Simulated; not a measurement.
# C6H12: energies up the ladder

One table from this session's results is given with a row withheld; the runs are named, their logs left out.

Program: an electronic-structure code. Level of theory: the levels named in each step. These are calculated values, not measurements.

### The starting structure

Bond lengths (14 of 17 bonds, heavy atoms first): C1–C2 1.505 Å, C2–C3 1.505 Å, C2–C4 1.333 Å, C4–C5 1.505 Å, C4–C6 1.505 Å, C1–H7 1.087 Å, C1–H8 1.088 Å, C1–H9 1.091 Å, C3–H10 1.091 Å, C3–H11 1.088 Å, C3–H12 1.087 Å, C5–H13 1.088 Å, C5–H14 1.091 Å, C5–H15 1.087 Å. Angles (14 of 30 angles, heavy atoms first): C1–C2–C3 114.9°, C1–C2–C4 122.5°, C3–C2–C4 122.5°, C2–C4–C5 122.5°, C2–C4–C6 122.5°, C5–C4–C6 114.9°, C2–C1–H7 111.6°, C2–C1–H8 110.2°, C2–C1–H9 110.6°, C2–C3–H10 110.7°, C2–C3–H11 110.1°, C2–C3–H12 111.5°, C4–C5–H13 110.2°, C4–C5–H14 110.6°.

Structure file:

```xyz
18

C     1.2333    0.7101    1.3268
C     0.6055   -0.1282    0.2466
C     1.4462   -1.2810   -0.2308
C    -0.6045    0.1296   -0.2484
C    -1.2600   -0.7469   -1.2807
C    -1.4195    1.3178    0.1848
H     0.4892    1.0861    2.0239
H     1.9577    0.1214    1.8851
H     1.7575    1.5638    0.8942
H     1.1947   -2.1928    0.3133
H     2.5000   -1.0711   -0.0618
H     1.3013   -1.4676   -1.2916
H    -2.3419   -0.6510   -1.2218
H    -0.9518   -0.4528   -2.2853
H    -1.0019   -1.7930   -1.1388
H    -0.7886    2.1744    0.4064
H    -2.0004    1.0818    1.0778
H    -2.1159    1.6007   -0.6014
```

The first run:

The input, input.yaml:

```yaml
crystal:
  periodic: [false, false, false]
  atoms:
    - { symbol: C, position_ang: [1.23332, 0.7101, 1.32678] }
    - { symbol: C, position_ang: [0.60554, -0.12817, 0.24656] }
    - { symbol: C, position_ang: [1.44619, -1.28098, -0.23081] }
    - { symbol: C, position_ang: [-0.60449, 0.12962, -0.24838] }
    - { symbol: C, position_ang: [-1.25999, -0.74687, -1.28073] }
    - { symbol: C, position_ang: [-1.41952, 1.31776, 0.18476] }
    - { symbol: H, position_ang: [0.48922, 1.0861, 2.02394] }
    - { symbol: H, position_ang: [1.95774, 0.12136, 1.88509] }
    - { symbol: H, position_ang: [1.75747, 1.56379, 0.89415] }
    - { symbol: H, position_ang: [1.19468, -2.19276, 0.31333] }
    - { symbol: H, position_ang: [2.49998, -1.07111, -0.0618] }
    - { symbol: H, position_ang: [1.30126, -1.46758, -1.29161] }
    - { symbol: H, position_ang: [-2.34186, -0.65101, -1.22184] }
    - { symbol: H, position_ang: [-0.95176, -0.45284, -2.28533] }
    - { symbol: H, position_ang: [-1.00187, -1.79297, -1.13877] }
    - { symbol: H, position_ang: [-0.7886, 2.17444, 0.40643] }
    - { symbol: H, position_ang: [-2.00039, 1.08181, 1.07785] }
    - { symbol: H, position_ang: [-2.11586, 1.60075, -0.60144] }
basis:
  gaussian: { orbitals: def2-SVP }
hamiltonian:
  xc: pbe
  dispersion: d4
relax:
  f_tol: 0.03
  max_steps: 200
```

Launch:

```
dft run input.yaml --threads 8 --pin off --max-ram 22528MiB --backend cpu --events-out ev --progress --plain --runs-dir out
```

Steps of the session up to this table: A rough first relaxation, PBE-D4/def2-SVP; Relaxation, PBE0-D4/def2-TZVP; Relaxation, PBE0-D4/def2-SVP; Frequencies, PBE0-D4/def2-SVP; Single point, PBE-D4/def2-TZVPP; Single point, r2SCAN-D4/def2-TZVPP; Single point, B3LYP-D4/def2-TZVPP; Single point, wB97M-V/def2-TZVPP; Single point, B2PLYP/def2-TZVPP; Single point, PBE0-D4/def2-TZVPP; Single point, LDA/def2-TZVPP; Single point, PBE0-D4/def2-SVP; Single point, PBE-D4/def2-SVP; The cation of multiplicity 2 at the same geometry, PBE0-D4/def2-TZVPP; The cation of multiplicity 2 at the same geometry, PBE-D4/def2-TZVPP; The cation of multiplicity 2 at the same geometry, r2SCAN-D4/def2-TZVPP; The cation of multiplicity 2 at the same geometry, B3LYP-D4/def2-TZVPP; The cation of multiplicity 2 at the same geometry, wB97M-V/def2-TZVPP; The cation of multiplicity 2 at the same geometry, B2PLYP/def2-TZVPP.

One of the session's tables, all rows but one given; the rest of the session is left out.

It belongs to the step «Vertical ionisation energy». 

```
               level  vertical ionisation energy (eV)  from B2PLYP/def2-TZVPP (eV)
  PBE0-D4/def2-TZVPP                            8.275                       -0.114
   PBE-D4/def2-TZVPP                            8.230                       -0.160
r2SCAN-D4/def2-TZVPP                            8.137                       -0.253
 B3LYP-D4/def2-TZVPP                            8.358                       -0.031
  wB97M-V/def2-TZVPP                                ?                            ?
   B2PLYP/def2-TZVPP                            8.389                       +0.000
```

**Question.** Estimate the row for wB97M-V/def2-TZVPP.

As computed: vertical ionisation energy (eV): 8.329; from B2PLYP/def2-TZVPP (eV): -0.060. In the column «vertical ionisation energy (eV)» it lies between PBE0-D4/def2-TZVPP (8.275) and B3LYP-D4/def2-TZVPP (8.358).

Timing: 19 timed runs behind this (inputs of 18 atoms) needed 1.2 s to 2.8 min of wall time each (median 7.2 s), on 8 threads of Intel Xeon at 2.7 GHz. For example: PBE-D4/def2-SVP single point, 1.2 s; LDA/def2-TZVPP single point, 1.9 s; PBE0-D4/def2-TZVPP single point, 3.1 s; wB97M-V/def2-TZVPP single point, 6.2 s; PBE0-D4/def2-TZVP relaxation, 15 s; PBE0-D4/def2-SVP vibrational analysis, 2.8 min. This isn't a like-for-like benchmark. The hosts were shared, so the times are rough. The program was a development build.
